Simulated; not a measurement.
**How far each method lies from UCCSDT(Q) for H2Ge–N⁺, triplet**

Geometry: that of the H2Ge–N, doublet, kept fixed.

```xyz
4

Ge    0.0000    0.0000    0.2549
N     0.0000    0.0000   -1.4771
H     0.0000    1.2925    1.0779
H     0.0000   -1.2925    1.0779
```

Basis cc-pVDZ. Correlated methods freeze the noble-gas cores and the filled d shells of p-block atoms, which leaves 10 electrons in 36 orbitals. R marks a restricted (for open shells ROHF) determinant, U an unrestricted one. Active spaces: valence = (10e, 10o) chosen from the atoms' valence shells. No spin–orbit coupling is included, and no scalar relativity.

Full CI isn't at hand for all of this; UCCSDT(Q) serves as the reference, and is uncertain by about the last step of the cluster series. The frozen core follows each run's orbitals, which can shift R against U totals by a few meV for light atoms and by up to 0.1 eV past Ca.

```
UHF ⟨S²⟩                          : 2.012
T1 diagnostic (RCCSD)             : 0.0230
largest doubles amplitude (RCCSD) : 0.038
T1 diagnostic (UCCSD)             : 0.0202
```

Task: From what is known of these methods and the diagnostics, rank them by the size of their error in total energy against UCCSDT(Q) in cc-pVDZ, smallest first (an estimate: the text doesn't fix the numbers).
A. UMP2
B. UHF
C. UCCSD(T)
D. UCCSD
E. UCCSDT

Result: E (9 meV), C (38 meV), D (161 meV), A (1120 meV), B (5657 meV).

All errors are against UCCSDT(Q) in cc-pVDZ. Within each family the higher level lies nearer, as is usual though not guaranteed.

Natural occupations of CASSCF (valence space) about the gap: 1.989 1.983 1.968 1.962 1.000 0.994 0.045 0.022 0.019 0.018; effectively unpaired electrons, Σ n²(2−n)², 2.02.

Timing: 107 timed runs behind this (inputs of 4 atoms) took 0.63 to 48 s of wall time each (median 4.2 s), on one thread of Arm Neoverse V2. Among them: CCSD(T)/cc-pVDZ (11 runs), 2 to 16 s each; CCSDT(Q)/cc-pVDZ (12 runs), 7 to 48 s each. Launch command: `dft run in.yaml --threads 1 --pin off --events-out ev --progress --plain --max-ram 2393MiB`. This isn't a like-for-like benchmark. The hosts were shared, so the times are rough. The program was a development build.
